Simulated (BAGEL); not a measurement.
# C3HNO (SMILES N#CC=C=O): HF/def2-SVPD (density fitting with qzvpp-jkfit)

Aim: the energy change on altering one bond length of C3HNO at HF/def2-SVPD (density fitting with qzvpp-jkfit), from 2 runs. 

Program for the calculation: BAGEL 1.2.2.

1 further run of the same task is left out (set aside as unsound or not needed).

## (1) The system as given

C3HNO has 6 atoms, charge 0, and is taken as a singlet. As SMILES, `N#CC=C=O`. The shape is that of a GFN2-xTB optimisation.

Bond lengths: N1–C2 1.145 Å, C2–C3 1.405 Å, C3–C4 1.304 Å, C4–O5 1.154 Å, C3–H6 1.078 Å. Angles: N1–C2–C3 178.5°, C2–C3–C4 121.6°, C3–C4–O5 179.7°, C2–C3–H6 117.1°, C4–C3–H6 121.3°.

## (2) A single-point energy at HF/def2-SVPD (density fitting with qzvpp-jkfit)

job.json

```json
{ "bagel" : [

{
  "title" : "molecule",
  "basis" : "def2-svpd.json",
  "df_basis" : "qzvpp-jkfit",
  "angstrom" : true,
  "geometry" : [
    { "atom" : "N", "xyz" : [       0.319850,      -2.191310,       0.741300 ] },
    { "atom" : "C", "xyz" : [       0.290700,      -1.077520,       0.476500 ] },
    { "atom" : "C", "xyz" : [       0.281600,       0.295720,       0.177810 ] },
    { "atom" : "C", "xyz" : [      -0.571500,       0.806770,      -0.665180 ] },
    { "atom" : "O", "xyz" : [      -1.328460,       1.253510,      -1.412850 ] },
    { "atom" : "H", "xyz" : [       1.007820,       0.912820,       0.682410 ] }
  ]
},

{
  "title" : "hf",
  "charge" : 0
},

{
  "title" : "print",
  "file" : "orbitals.molden",
  "orbitals" : true
}

]}
```

The basis set def2-SVPD is read from a file made from the Basis Set Exchange's data (not shown).

Run with:

```sh
$ BAGEL_NUM_THREADS=1 BAGEL job.json > job.out
```

What it wrote:

```text
* using 1 threads per process

  ===============================================================
  ===============================================================

  *** Geometry ***

  { "atom" : "N", "xyz" : [      0.604429,     -4.140976,      1.400854 ] },
  { "atom" : "C", "xyz" : [      0.549343,     -2.036218,      0.900454 ] },
  { "atom" : "C", "xyz" : [      0.532147,      0.558830,      0.336012 ] },
  { "atom" : "C", "xyz" : [     -1.079978,      1.524574,     -1.257008 ] },
  { "atom" : "O", "xyz" : [     -2.510426,      2.368791,     -2.669900 ] },
  { "atom" : "H", "xyz" : [      1.904504,      1.724980,      1.289568 ] },

  Number of auxiliary basis functions:      397

  Since a DF basis is specified, we compute 2- and 3-index integrals:
    o Being stored without compression. Storage requirement is 0.039 GB

  Number of basis functions:      111
  Number of electrons      :       34

    * METHOD: MOLECULE                             0.15

  *** RHF ***

  === Nuclear Repulsion ===
   125.8504628739

      * DIIS with orbital gradients will be used.

  === RHF iteration (def2-svpd.json) ===
      0       -243.01499469          0.01906354           0.05
      1       -243.09061733          0.01855677           0.05
      2       -243.26571852          0.00223696           0.05
      3       -243.26939181          0.00078417           0.05
      4       -243.27000984          0.00026613           0.05
      5       -243.27009330          0.00012384           0.05
      6       -243.27011596          0.00006953           0.05
      7       -243.27012299          0.00002562           0.05
      8       -243.27012394          0.00000958           0.05
      9       -243.27012408          0.00000397           0.05
     10       -243.27012409          0.00000245           0.05
     11       -243.27012410          0.00000059           0.05
     12       -243.27012410          0.00000024           0.05
     13       -243.27012410          0.00000013           0.05
     14       -243.27012410          0.00000006           0.05
     15       -243.27012410          0.00000003           0.05
     16       -243.27012410          0.00000001           0.05
     17       -243.27012410          0.00000001           0.05
    * SCF iteration converged.

    * Permanent dipole moment:
           (   -0.245282,    -1.418350,     0.087131) a.u.

    * METHOD: HF                                   0.98

    * METHOD: PRINT                                0.02

  ===============================================================
```

It took 1.3 s on 1 thread of Arm Neoverse V2, shared host; peak memory 0.12 GiB.

## (3) The distorted shape, same level

hf.json

```json
{ "bagel" : [

{
  "title" : "molecule",
  "basis" : "def2-svpd.json",
  "df_basis" : "qzvpp-jkfit",
  "angstrom" : true,
  "geometry" : [
    { "atom" : "N", "xyz" : [       0.322580,      -2.603291,       0.830909 ] },
    { "atom" : "C", "xyz" : [       0.293430,      -1.489501,       0.566109 ] },
    { "atom" : "C", "xyz" : [       0.281600,       0.295720,       0.177810 ] },
    { "atom" : "C", "xyz" : [      -0.571500,       0.806770,      -0.665180 ] },
    { "atom" : "O", "xyz" : [      -1.328460,       1.253510,      -1.412850 ] },
    { "atom" : "H", "xyz" : [       1.007820,       0.912820,       0.682410 ] }
  ]
},

{
  "title" : "hf"
},

{
  "title" : "print",
  "file" : "orbitals.molden",
  "orbitals" : true
}

]}
```

The basis set def2-SVPD is read from a file made from the Basis Set Exchange's data (not shown).

Run with:

```sh
$ BAGEL_NUM_THREADS=1 BAGEL hf.json > hf.out
```

What it wrote:

```text
* using 1 threads per process

  ===============================================================
  ===============================================================

  *** Geometry ***

  { "atom" : "N", "xyz" : [      0.609588,     -4.919507,      1.570190 ] },
  { "atom" : "C", "xyz" : [      0.554502,     -2.814749,      1.069791 ] },
  { "atom" : "C", "xyz" : [      0.532147,      0.558830,      0.336012 ] },
  { "atom" : "C", "xyz" : [     -1.079978,      1.524574,     -1.257008 ] },
  { "atom" : "O", "xyz" : [     -2.510426,      2.368791,     -2.669900 ] },
  { "atom" : "H", "xyz" : [      1.904504,      1.724980,      1.289568 ] },

  Number of auxiliary basis functions:      397

  Since a DF basis is specified, we compute 2- and 3-index integrals:
    o Being stored without compression. Storage requirement is 0.039 GB

  Number of basis functions:      111
  Number of electrons      :       34

    * METHOD: MOLECULE                             0.15

  *** RHF ***

  === Nuclear Repulsion ===
   118.1273482562

      * DIIS with orbital gradients will be used.

  === RHF iteration (def2-svpd.json) ===
      0       -242.93926316          0.01926936           0.05
      1       -243.00187166          0.01927358           0.05
      2       -243.19975690          0.00218852           0.05
      3       -243.20475693          0.00073250           0.05
      4       -243.20538699          0.00026903           0.05
      5       -243.20548581          0.00012240           0.05
      6       -243.20550515          0.00006651           0.05
      7       -243.20551117          0.00002525           0.05
      8       -243.20551211          0.00001053           0.05
      9       -243.20551228          0.00000530           0.05
     10       -243.20551231          0.00000267           0.05
     11       -243.20551232          0.00000065           0.05
     12       -243.20551232          0.00000037           0.05
     13       -243.20551232          0.00000019           0.05
     14       -243.20551232          0.00000007           0.05
     15       -243.20551232          0.00000005           0.05
     16       -243.20551232          0.00000003           0.05
     17       -243.20551232          0.00000001           0.05
     18       -243.20551232          0.00000001           0.05
    * SCF iteration converged.

    * Permanent dipole moment:
           (   -0.269597,    -1.474714,     0.077674) a.u.

    * METHOD: HF                                   1.05

    * METHOD: PRINT                                0.02

  ===============================================================
```

It took 1.4 s on 1 thread of Arm Neoverse V2, shared host; peak memory 0.12 GiB.

## (4) Summary of results

Level: HF/def2-SVPD (density fitting with qzvpp-jkfit).

```
                                                         quantity          value
                                        first shape: total energy  -243.27012 Eh
                                       first shape: dipole moment         3.67 D
                                         first shape: HOMO energy      -10.80 eV
                                         first shape: LUMO energy        1.87 eV
                                       first shape: HOMO–LUMO gap       12.67 eV
                                    distorted shape: total energy  -243.20551 Eh
                                   distorted shape: dipole moment         3.82 D
                                     distorted shape: HOMO energy      -11.39 eV
                                     distorted shape: LUMO energy        1.07 eV
                                   distorted shape: HOMO–LUMO gap       12.46 eV
energy change with the C2–C3 bond stretched from 1.405 to 1.827 Å       1.758 eV
```

In words: With the C2–C3 bond stretched from 1.405 to 1.827 Å the energy rises by 1.76 eV (41 kcal/mol). The first shape isn't relaxed at this level, so the change isn't measured from a minimum.
